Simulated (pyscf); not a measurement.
# Hydrogen abstraction: H₂C=SiH–Cl (SMILES C=[SiH]Cl) + CH₃• (SMILES [CH3]) → [H₂C=Si–Cl]• (SMILES C=[Si]Cl) + CH₄ (SMILES C)

Gas phase, doublet surface, charge 0. Bonds broken: Si2–H4. Bonds formed: H4–C7. Optimised with ωB97X-D3(BJ)/def2-SVP in PySCF.

Transition state (Å):

```xyz
10

C     -2.4848     0.5233     1.3668
Si    -1.4912    -0.4942     0.4437
Cl    -1.7215    -2.5420     0.4601
H     -0.3043    -0.1044    -0.5177
H     -3.2880     0.1502     2.0089
H     -2.3409     1.6079     1.3396
C      0.9461     0.1355    -1.5382
H      1.2348    -0.9039    -1.7234
H      1.6160     0.7285    -0.9074
H      0.4459     0.6614    -2.3575
```

One imaginary mode, 756i cm⁻¹; descent along it reached the two sides named.

```csv
bond,change,reactant side (Å),saddle,product side
Si2–H4,breaks,1.475,1.576,3.0
H4–C7,forms,3.0,1.632,1.100
```

Electronic energies relative to the separated reactants (kcal/mol):

```json
[
 {"level": "ωB97X-D3(BJ)/def2-TZVP", "barrier": "4.4", "reaction energy": "-21.3", "reverse barrier": "25.7"},
 {"level": "PBE/def2-TZVP", "barrier": "-0.4", "reaction energy": "-21.2", "reverse barrier": "20.8"},
 {"level": "r²SCAN/def2-TZVP", "barrier": "2.9", "reaction energy": "-17.6", "reverse barrier": "20.5"},
 {"level": "B3LYP-D3(BJ)/def2-TZVP", "barrier": "2.4", "reaction energy": "-21.6", "reverse barrier": "24.0"},
 {"level": "PBE0-D3(BJ)/def2-TZVP", "barrier": "1.8", "reaction energy": "-21.1", "reverse barrier": "22.9"},
 {"level": "M06-2X/def2-TZVP", "barrier": "5.3", "reaction energy": "-23.7", "reverse barrier": "29.0"},
 {"level": "ωB97M-D3(BJ)/def2-TZVP", "barrier": "5.4", "reaction energy": "-23.4", "reverse barrier": "28.7"},
 {"level": "HF/def2-TZVP", "barrier": "16.0", "reaction energy": "-22.7", "reverse barrier": "38.6"}
]
```

With ωB97M-D3(BJ)/def2-TZVP energies and thermal terms (ideal gas, 1 atm, RRHO with modes under 100 cm⁻¹ raised to 100, one conformer, R ln 2 for chiral ones without a mode under 150 cm⁻¹), in kcal/mol:

| T (K) | ΔH‡ | ΔG‡ | ΔH | ΔG |
|---|---|---|---|---|
| 298 | 5.2 | 14.0 | -20.3 | -20.7 |
| 600 | 5.6 | 22.8 | -20.9 | -20.9 |
| 900 | 6.2 | 31.3 | -21.5 | -20.8 |
| 1200 | 6.9 | 39.6 | -21.8 | -20.5 |

At PBE this geometry lies under the reactants; that is no barrier but a single point on another level's saddle; such a level's own saddle, if it has one, lies nearer that side and is low. H₂C=SiH–Cl lies 13.7 kcal/mol over its isomer H₃C–Si:–Cl [singlet] (electronic energy, ωB97M-D3(BJ)/def2-TZVP). This is the saddle that the search found; another between the same sides may lie lower. The angle at the transferred H is 174°.
